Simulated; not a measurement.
**PF (quintet): trial inputs and their diagnosis**

2 inputs are run for PF (quintet) as typed; the log has to tell whether the result can be used and what must change.

The runs use an electronic-structure code, Gaussian basis; the settings change from run to run.

19 further runs of the same task are left out: 8 that didn't finish, 11 set aside as unsound or not needed.

**1. What is computed**

The geometry is a PBE0/def2-TZVP stationary point (not a proven minimum) of the parent state, kept for this charge and spin.

2 atoms, charge 0, spin multiplicity 5.

Atoms are counted from 1 here; the program's logs count them from 0.

Bond lengths: F1–P2 1.593 Å.

**2. Input 1**

in.yaml

```yaml
crystal:
  periodic: [false, false, false]
  atoms:
    - {symbol: F, position_ang: [0.000000, 0.000000, 0.000000]}
    - {symbol: P, position_ang: [0.000000, 0.000000, 1.593400]}
basis:
  gaussian: {orbitals: 6-31G, point_charges: [{charge: 1.00, position_ang: [3.992, -0.609, 0.597]}]}
magnetization: {spin_polarized: false, initial_magnetization: 4}
correlation: {method: caspt2, electrons: outside_noble_gas}
output: {forces: true}
```

Run with:

```console
$ dft run in.yaml --threads 1 --pin off --events-out ev --progress --plain --max-ram 2393MiB
```

Output:

```text
Error: YAML parse error: error: line 9 column 23: unknown variant `caspt2`, expected one of mp2, rpa, ccsd, ccsd_t, bccd, bccd_t, ccsdt, ccsdt_q, ccsdt_q_b, ccsdtq, fci, sc_nevpt2, fic_nevpt4_sd, fic_mrcisd_q, fic_mrcisd_q_relaxed
  --> <input>:9:23
   |
 7 |   gaussian: {orbitals: 6-31G, point_charges: [{charge: 1.00, position_ang: [3.992, -0.6…
 8 | magnetization: {spin_polarized: false, initial_magnetization: 4}
 9 | correlation: {method: caspt2, electrons: outside_noble_gas}
   |                       ^ unknown variant `caspt2`, expected one of mp2, rpa, ccsd, ccsd_t, bccd, bccd_t, ccsdt, ccsdt_q, ccsdt_q_b, ccsdtq, fci, sc_nevpt2, fic_nevpt4_sd, fic_mrcisd_q, fic_mrcisd_q_relaxed
10 | output: {forces: true}
   |
```

Wall time 0.03 s (1 thread of Arm Neoverse V2, shared host).

What is wrong: The run was refused. The method's name isn't one that the program knows. To mend it, name one from the list in the message.

**3. Input 2**

in.yaml

```yaml
crystal:
  periodic: [false, false, false]
  atoms:
    - {symbol: F, position_ang: [0.000000, 0.000000, 0.000000]}
    - {symbol: P, position_ang: [0.000000, 0.000000, 1.593400]}
basis:
  gaussian: {orbitals: 6-31G}
magnetization: {spin_polarized: false, initial_magnetization: 4}
hamiltonian: {xc: pbe}
correlation: {method: sc_nevpt2, electrons: outside_noble_gas, active_space: {window: {electrons: 6, orbitals: 6}}}
scf: {lower_state_search: off}
```

The command is unchanged.

Output:

```text
Error: invalid value for `correlation.active_space`: it starts from restricted Hartree–Fock orbitals; set hamiltonian.xc: hf without magnetization.spin_polarized
```

Run time: 0.03 s. Hardware: 1 thread of Arm Neoverse V2, shared host.

What is wrong: The run was refused. An active space is asked on a functional's orbitals. To mend it, start from Hartree-Fock.

**4. How the runs ended**

```csv
input,level,ended,cause,time
1,'caspt2'/6-31G,refused,the method's name isn't one that the program knows,0.03 s
2,"NEVPT2(6,6)/6-31G",refused,an active space is asked on a functional's orbitals,0.03 s
```

2 refused.
